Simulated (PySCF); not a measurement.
**SiS (SMILES [Si-]#[S+]): CCSDT(Q)/STO-3G**

Aim: the energy change on altering one bond length of SiS at CCSDT(Q)/STO-3G, from 2 runs. 

The calculation is run with PySCF 2.14.0.

20 further runs of the same task are left out: 7 that didn't finish, 13 set aside as unsound or not needed.

### Step 1. Starting point

SiS has 2 atoms, charge 0, and is taken as a singlet. SMILES: `[Si-]#[S+]`. Geometry: the measured bond length.

Bond lengths: Si1–S2 1.929 Å.

### Step 2. The energy at CCSDT(Q)/STO-3G

start.xyz

```xyz
2
SSi
Si     0.000000     0.000000     0.000000
S      0.000000     0.000000     1.929321
```

calc.py

```python
from pyscf import gto, scf, cc

mol = gto.M(
    atom='start.xyz',
    spin=0,
    max_memory=1860,
    basis='sto-3g',
    verbose=3,
)

hf = scf.RHF(mol)
hf.conv_tol = 1e-10
hf.kernel()
if not hf.converged:
    hf = hf.newton().run(hf.mo_coeff, hf.mo_occ)

mycc = cc.CCSDT(hf, frozen=10)
mycc.kernel()
e_bracket, e_q = mycc.ccsdt_q()
e_final = mycc.e_tot + e_q
print('E(%s) = %.9f' % ('CCSDT(Q)', e_final))
```

The run is started by

```sh
OMP_NUM_THREADS=1 python calc.py
```

What it wrote:

```text
converged SCF energy = -678.742278023807
_make_eris_incore_RCCSDT

WARN: A large `blksize` is being used, which may cause large memory consumption
      for storing contraction intermediates. If memory is sufficient, consider using
      `pyscf.cc.rccsdt_highm.RCCSDT` instead.

WARN: A large `blksize_oovv` is being used, which may cause large memory consumption
      for storing contraction intermediates. If memory is sufficient, consider using
      `pyscf.cc.rccsdt_highm.RCCSDT` instead.

WARN: A large `blksize_oooo` is being used, which may cause large memory consumption
      for storing contraction intermediates. If memory is sufficient, consider using
      `pyscf.cc.rccsdt_highm.RCCSDT` instead.

RCCSDT converged
E(RCCSDT) = -678.8498596543444   E_corr = -0.1075816305378936
E_corr(same-spin) = -0.0219412323198032
E_corr(oppo-spin) = -0.0856403982180904
_make_eris_incore_RCCSDT
E(CCSDT(Q)) = -678.849034245
```

Wall time 0.76 s (1 thread of Arm Neoverse V2, shared host); peak memory 0.1 GiB.

### Step 3. The distorted shape, same level

job.py

```python
from pyscf import gto, cc

mol = gto.Mole()
mol.atom = [
    ('Si', (0.000000, 0.000000, -0.385879)),
    ('S', (0.000000, 0.000000, 1.929321)),
]
mol.basis = 'sto-3g'
mol.verbose = 3
mol.max_memory = 1860
mol.charge = 0
mol.build()

hf = mol.RHF()
hf.conv_tol = 1e-10
hf.kernel()
if not hf.converged:
    hf = hf.newton().run(hf.mo_coeff, hf.mo_occ)

mycc = cc.CCSDT(hf, frozen=10)
mycc.kernel()
e_bracket, e_q = mycc.ccsdt_q()
energy = mycc.e_tot + e_q
print('E(%s) = %.9f' % ('CCSDT(Q)', energy))
```

The run is started by

```sh
OMP_NUM_THREADS=1 python job.py
```

What it wrote:

```text
converged SCF energy = -678.635556982656
_make_eris_incore_RCCSDT

WARN: A large `blksize` is being used, which may cause large memory consumption
      for storing contraction intermediates. If memory is sufficient, consider using
      `pyscf.cc.rccsdt_highm.RCCSDT` instead.

WARN: A large `blksize_oovv` is being used, which may cause large memory consumption
      for storing contraction intermediates. If memory is sufficient, consider using
      `pyscf.cc.rccsdt_highm.RCCSDT` instead.

WARN: A large `blksize_oooo` is being used, which may cause large memory consumption
      for storing contraction intermediates. If memory is sufficient, consider using
      `pyscf.cc.rccsdt_highm.RCCSDT` instead.

RCCSDT converged
E(RCCSDT) = -678.7838367952562   E_corr = -0.1482798125997921
E_corr(same-spin) = -0.0314160705617364
E_corr(oppo-spin) = -0.116863742038056
_make_eris_incore_RCCSDT
E(CCSDT(Q)) = -678.786771468
```

Run time: 0.87 s. Hardware: 1 thread of Arm Neoverse V2, shared host; peak memory 0.12 GiB.

### Step 4. Outcome

At CCSDT(Q)/STO-3G, 10 core orbitals frozen:

| quantity | value |
| --- | --- |
| first shape: total energy | -678.84903 Eh |
| first shape: dipole moment (Hartree–Fock density) | 2.03 D |
| first shape: HOMO energy (Hartree–Fock orbitals) | -6.15 eV |
| first shape: LUMO energy (Hartree–Fock orbitals) | 6.56 eV |
| first shape: HOMO–LUMO gap (Hartree–Fock orbitals) | 12.70 eV |
| first shape: correlation energy (10 core orbitals frozen) | -106.8 mEh |
| first shape: T1 diagnostic | 0.033 |
| distorted shape: total energy | -678.78677 Eh |
| distorted shape: dipole moment (Hartree–Fock density) | 3.63 D |
| distorted shape: HOMO energy (Hartree–Fock orbitals) | -4.16 eV |
| distorted shape: LUMO energy (Hartree–Fock orbitals) | 5.28 eV |
| distorted shape: HOMO–LUMO gap (Hartree–Fock orbitals) | 9.44 eV |
| distorted shape: correlation energy (10 core orbitals frozen) | -151.2 mEh |
| distorted shape: T1 diagnostic | 0.098 |
| energy change with the Si1–S2 bond stretched from 1.929 to 2.315 Å | 1.694 eV |

In words: With the Si1–S2 bond stretched from 1.929 to 2.315 Å the energy rises by 1.69 eV (163 kJ/mol). The first shape isn't relaxed at this level, so the change isn't measured from a minimum. The minimal basis adds a large error of its own. The T1 diagnostic (first shape) of 0.033 is above the customary mark for such species, so a single reference may not serve. The T1 diagnostic (distorted shape) of 0.098 is above the customary mark for such species, so a single reference may not serve.
